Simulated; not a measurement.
Elastic constant C11 (GPa) of 31 elemental solids other than molecular ones, computed with PBEsol (PAW) and with r²SCAN (PAW). The set holds measured phases with no doubt noted on the run or the magnetic state but for the caveats below. 7 more of the class have both values but aren't in it, for one of these reasons: built or high-temperature cells, doubts on the run or the magnetic state, unlike cells, values of zero, layered or molecular crystals. Solids without a value at one level (not run, failed, or a magnetic order lost), or held back for tests, aren't counted.

Every twentieth of the way through the set, in order of the shift (worked out from unrounded values):

```json
[
 {"solid": "double-hcp La", "PBEsol": "56.2", "r²SCAN": "42.7", "shift (%)": "-24"},
 {"solid": "fcc Ag", "PBEsol": "145", "r²SCAN": "124", "shift (%)": "-14.7"},
 {"solid": "fcc Pd", "PBEsol": "243", "r²SCAN": "213", "shift (%)": "-12.5"},
 {"solid": "fcc Au", "PBEsol": "196", "r²SCAN": "172", "shift (%)": "-12.3"},
 {"solid": "fcc Pt", "PBEsol": "357", "r²SCAN": "329", "shift (%)": "-7.7"},
 {"solid": "bcc Rb", "PBEsol": "3.26", "r²SCAN": "3.06", "shift (%)": "-6.4"},
 {"solid": "bcc Cs", "PBEsol": "2.32", "r²SCAN": "2.19", "shift (%)": "-5.8"},
 {"solid": "fcc Sr", "PBEsol": "15.6", "r²SCAN": "14.7", "shift (%)": "-5.4"},
 {"solid": "fcc Rh", "PBEsol": "471", "r²SCAN": "447", "shift (%)": "-5.0"},
 {"solid": "bcc Li", "PBEsol": "15.3", "r²SCAN": "14.7", "shift (%)": "-3.8"},
 {"solid": "hcp Tc", "PBEsol": "533", "r²SCAN": "514", "shift (%)": "-3.6"},
 {"solid": "hcp Ru", "PBEsol": "628", "r²SCAN": "609", "shift (%)": "-3.0"},
 {"solid": "hcp Re", "PBEsol": "654", "r²SCAN": "643", "shift (%)": "-1.6"},
 {"solid": "fcc Ca", "PBEsol": "23.2", "r²SCAN": "22.9", "shift (%)": "-1.1"},
 {"solid": "hcp Os", "PBEsol": "792", "r²SCAN": "784", "shift (%)": "-1.0"},
 {"solid": "hcp Y", "PBEsol": "77.5", "r²SCAN": "76.9", "shift (%)": "-0.7"},
 {"solid": "hcp Ti", "PBEsol": "184", "r²SCAN": "188", "shift (%)": "+1.9"},
 {"solid": "hcp Zn", "PBEsol": "215", "r²SCAN": "222", "shift (%)": "+3.5"},
 {"solid": "hcp Be", "PBEsol": "326", "r²SCAN": "338", "shift (%)": "+3.7"},
 {"solid": "hcp Zr", "PBEsol": "147", "r²SCAN": "153", "shift (%)": "+4.3"},
 {"solid": "fcc Al", "PBEsol": "112", "r²SCAN": "132", "shift (%)": "+17.5"}
]
```

The shift from PBEsol to r²SCAN has a median of -3.6 %, and eight in ten lie between -12.5 % and +3.7 %; r²SCAN is the larger in 8 of 31. Each level is at its own cell, so the shift holds the change of volume too.

The program's runs of these crystals have no spin polarisation. A magnetic state wasn't tried for fcc Pd, hcp Sc, fcc Pt, hcp Ti, hcp Y, fcc Rh with meta-GGA or hybrid levels, which favour moments.

Spin–orbit coupling is left out, also for the solids with elements from indium on (fcc Pt, hcp Os, bcc Ba, double-hcp La, hcp Tl, fcc Ir, hcp Re, bcc Cs, fcc Pb, fcc Au); its size isn't shown.

Each level is taken at its own relaxed cell. The program's density-functional and Hartree–Fock values are scalar-relativistic unless marked +SOC, with PAW data made under PBE.
